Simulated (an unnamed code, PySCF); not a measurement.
Gas-phase enthalpy of formation at 298 K, by the atomisation route, of CCC(C)CC (SMILES; C6H14). Geometries: B3LYP-D3(BJ)/def2-TZVP minima from the unnamed code, one conformer each, not searched for the lowest. Valence correlation only, unless marked. Open shells are spin-unrestricted. No spin-orbit coupling. Non-relativistic. CBS marks a two-point X^-3 extrapolation of the correlation energy; Hartree-Fock from the larger set. The bracket is a focal-point correction in the basis named. Thermal terms are rigid-rotor harmonic-oscillator values from B3LYP-D3(BJ) frequencies (PySCF) at 298.15 K and 1 atm. 1 Eh = 627.5095 kcal/mol.

```
species   count  E, RI-MP2/CBS(aug-cc-pVTZ,aug-cc-pVQZ)+[CCSD(T)-MP2]/aug-cc-pVTZ (unnamed code) (Eh)  E, PBE/def2-TZVPD (unnamed code) (Eh)  measured ΔHf at 0 K (kcal/mol)  H(298) - H(0) of the element (kcal/mol)
--------  -----  ------------------------------------------------------------------------------  -------------------------------  ------------------------------  ---------------------------------------
CCC(C)CC      1                                                                      -236.76063                       -236.80994                               -                                        -
C atom        6                                                                       -37.79159                        -37.79605                          169.98                                     0.25
H atom       14                                                                        -0.49995                         -0.49962                           51.63                                     1.01
```

Molecule: zero-point energy 118.11, H(298) - H(0) 5.84 kcal/mol. The route leaves out scalar relativity and anharmonic zero-point terms, the atoms' spin-orbit terms, and in the frozen-core level the core correlation. Atomic data: G2/97 table in ASE.

Measured: -41.1 kcal/mol (CRC Handbook, as tabulated in the package chemicals). This is an older compilation, not checked against later work.

Problem. Work out De, D0 and ΔHf at 0 and 298 K at both levels, and their errors against the measured value.

Solution. 
The atoms' values sum to 1742.70 (0 K) and 15.64 (thermal), in kcal/mol.
- RI-MP2/CBS(aug-cc-pVTZ,aug-cc-pVQZ)+[CCSD(T)-MP2]/aug-cc-pVTZ: De = 1889.93; D0 = 1889.93 - 118.11 = 1771.82; ΔHf(0 K) = 1742.70 - 1771.82 = -29.12; ΔHf(298 K) = -29.12 + 5.84 - 15.64 = -38.92; error +2.2.
- PBE/def2-TZVPD: De = 1906.98; D0 = 1906.98 - 118.11 = 1788.87; ΔHf(0 K) = 1742.70 - 1788.87 = -46.17; ΔHf(298 K) = -46.17 + 5.84 - 15.64 = -55.97; error -14.9.
